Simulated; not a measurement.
# How the surface energy of the (110) face (lowest termination tried) of zinc-blende InAs moves with the method

No measured value is used here.

```json
[
 {"level (code)": "PBE", "value (J/m²)": "…"},
 {"level (code)": "PBEsol", "value (J/m²)": "0.55"},
 {"level (code)": "r²SCAN", "value (J/m²)": "0.57"}
]
```

Q: What belongs in the gaps?

A: 
- PBE, value (J/m²): 0.45

Computed faces are unreconstructed. Each level is taken at its own relaxed cell. The program's density-functional and Hartree–Fock values are scalar-relativistic unless marked +SOC, with PAW data made under PBE.
